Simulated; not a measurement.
Consider the substitution at a C–C bond: `C=C(O)CC=O` + `C#CO` → `C#COC=O` + `C=C(C)O`.

Computed with an electronic-structure code on PBE0-D4/def2-TZVP structures; ΔE is electronic, products minus reactants. CBS: MP2 limit from def2 TZ/QZ plus the TZ coupled-cluster correction, frozen cores. This one scheme is used for every species. DFT in def2-TZVPP. B3LYP here is the variant with VWN-RPA as its local correlation; programs differ in this. One conformer a species, not always the lowest.

```
             level  ΔE (kcal/mol)
          B3LYP-D4           -7.4
    MP2/def2-TZVPP           -6.8
CCSD(T)/def2-TZVPP           -6.3
      HF/CBS(def2)           -6.5
```

Problem. What does CCSD(T)/CBS give? (Best estimate.)

Solution. Computed: -5.8 kcal/mol. The listed levels differ from it by -1.6, -1.0, -0.5, -0.7 kcal/mol.

Largest T1 diagnostic among the species: 0.016.

From PBE to PBE0 (25 % exact exchange), in def2-TZVPP and without D4, ΔE moves by +1.2 kcal/mol.

CCSD(T)/CBS has its own doubt, a few kJ/mol and more with outer-core shells, so smaller differences from it don't rank the levels.

Wall-clock times of runs on species here (5 to 12 atoms): PBE0-D4/def2-TZVPP single point (4 runs), 0.45 to 3.6 s each on 2 to 4 threads; PBE0-D4/def2-TZVP vibrational analysis (2 runs), 10 to 61 s each on 4 threads. They ran on Arm Neoverse V1 or Arm Neoverse V2 (where recorded). Some hosts were shared, and the program was a development build.
